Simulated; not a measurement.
CsCl-type TlBr, treated with r²SCAN0 (plane waves, PAW).

Settings: plane-wave cutoff 520 eV, 6×6×6 k mesh, Fermi–Dirac smearing 0.01 eV, scalar-relativistic PAW data made under PBE.

Pressure at four volumes; x = ln(V/31.879 Å³). One pressure is withheld.

```tsv
V (Å³/atom)	x	P (GPa)
30.142	-0.0560	?
31.189	-0.0219	0.653
31.879	0.0000	0.085
33.589	0.0523	-1.037
```

### Question
Pass a parabola P(x) through the three rows shown, estimate the bulk modulus and its pressure derivative near zero pressure, and predict the withheld pressure.

### Answer
Slopes between the rows: (0.085 − (0.653))/(0.0000 − (-0.0219)) = -25.94 and (-1.037 − (0.085))/(0.0523 − (0.0000)) = -21.45 GPa. Their difference over the span 0.0742 is c = 4.49/0.0742 = 60.5 GPa, so P(x) = 0.653 + (-25.94)(x − (-0.0219)) + 60.5 (x − (-0.0219))(x − (0.0000)). At the middle row B = −dP/dx = −[-25.94 + 60.5 × 0.0219] = 24.6 GPa, and B′ = dB/dP = 2c/B = 4.9. At x = -0.0560 the parabola gives 1.653 GPa; the run gives 1.670 GPa. The Birch–Murnaghan fit to the energies at all volumes has B0 = 24.1 GPa and B′ = 5.1.

Spin–orbit coupling is not included; it can shift volumes and moduli of such heavy elements.

The program is a first-principles code.
